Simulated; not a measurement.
in.yaml

```yaml
crystal:
  periodic: [false, false, false]
  atoms:
    - {symbol: Al, position_ang: [-0.016768, -0.783174, 0.023513]}
    - {symbol: Cl, position_ang: [-0.017601, 0.268363, -1.798979]}
    - {symbol: Cl, position_ang: [0.030363, 0.327673, 1.781084]}
basis:
  gaussian: {orbitals: cc-pVDZ}
magnetization: {spin_polarized: true, initial_magnetization: 1}
hamiltonian: {xc: {name: B2PLYP}}
correlation: {electrons: outside_noble_gas}
```

```sh
$ dft run in.yaml --threads 1 --pin off --events-out ev --progress --plain --max-ram 2393MiB
```

(1) Roughly how long does this take on 1 thread of Intel Xeon 6975P-C, shared host, and how much host memory?

```
570 factors; integrals over basis functions are off by at most 4.6e-4 eV
mean field evaluation 1: about -31629.9130 eV, gradient 1.2e1 eV
mean field evaluation 2: about -31629.9998 eV, gradient 1.2e1 eV
mean field evaluation 4: about -31631.0771 eV, gradient 9.2e-1 eV
mean field evaluation 8: about -31631.1013 eV, gradient 3.0e-2 eV
mean field evaluation 16: about -31631.1013 eV, gradient 5.5e-5 eV
mean field -31631.10128750 eV, -1162.4215319853 hartree, gradient 3.1e-6 eV, S^2 0.752315; 0 other end points of the search recorded, 0 dependent functions left out
15 core orbitals not correlated: weight in the atoms' cores, before any rotation towards them, 1.000 or more for the frozen orbitals, at most 0.000 for the correlated occupied ones
reference -31631.10141921 eV, -1162.4215368253 hartree; 9, 8 occupied and 30, 31 virtual orbitals, 570 factors
second order -10.22167082 eV of doubles, -0.00000000 eV of singles
Total energy: -31633.86127033 eV, -1162.5229594833 hartree
```

## Answers

(1) 1.5 s wall and 0.15 GiB.
